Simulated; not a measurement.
Job for the program: R-wB97M-V/def2-TZVPPD on CH4 (SMILES C) with ghost functions, monomers drawn apart or pushed together. Files ending in .json are basis or fitting sets from the Basis Set Exchange.

Input:
```yaml
crystal:
  periodic: [false, false, false]
  atoms:
    - {symbol: C, position_ang: [0.08600622, 0.02345544, -0.02055014]}
    - {symbol: H, position_ang: [1.15752366, -0.17339939, 0.00099563]}
    - {symbol: H, position_ang: [-0.19272529, 0.62391864, 0.84378367]}
    - {symbol: H, position_ang: [-0.16274502, 0.56100141, -0.93448626]}
    - {symbol: H, position_ang: [-0.45702659, -0.92108159, 0.00033043]}
basis:
  gaussian:
    orbitals: def2-TZVPPD.json
    ghost_atoms:
      - {symbol: C, position_ang: [0.87115286, -0.74788662, 5.89591895]}
      - {symbol: Cl, position_ang: [-0.03089769, 0.74100943, 6.33232583]}
      - {symbol: H, position_ang: [1.78655823, -0.45595106, 5.39063349]}
      - {symbol: H, position_ang: [1.09349307, -1.29081370, 6.80948983]}
      - {symbol: H, position_ang: [0.24753081, -1.34349217, 5.23676535]}
hamiltonian:
  xc: {name: wB97M-V}
scf: {lower_state_search: off}
```

The log:

```
WARN dft: RAYON_NUM_THREADS=1 ignored (pool sized by the plan → 1); use --threads N
Functional definition: wB97M-V
these checks for a lower state are left out or cut short: stability, starts, cluster_reference, orbital_swaps, neighbouring_geometries, increment
integrals: 0.16 GiB planned
1045 factors; their error is unknown
integrals: 0.19 GiB planned
326 factors; integrals over basis functions are off by at most 3.9e-5 eV
mean field: 1.21 GiB planned
mean field evaluation 1: about -1099.4769 eV, gradient 3.4e1 eV
mean field evaluation 2: about -1100.6557 eV, gradient 2.3e1 eV
mean field evaluation 4: about -1101.8753 eV, gradient 1.1e-1 eV
mean field evaluation 8: about -1101.8670 eV, gradient 4.0e-2 eV
mean field -1101.86696329 eV, -40.4928640285 hartree, gradient 6.7e-6 eV, S^2 0.000000; 0 other end points of the search recorded, 0 dependent functions left out
reference -1101.86699879 eV, -40.4928653334 hartree; 5, 5 occupied and 239, 239 virtual orbitals, 1045 factors
Total energy: -1101.86699879 eV, -40.4928653334 hartree
Checks for a lower state left out: stability, starts, cluster_reference, orbital_swaps, neighbouring_geometries, increment
```

The calculation finished and met its thresholds.

Cost: roughly 4 core-seconds.
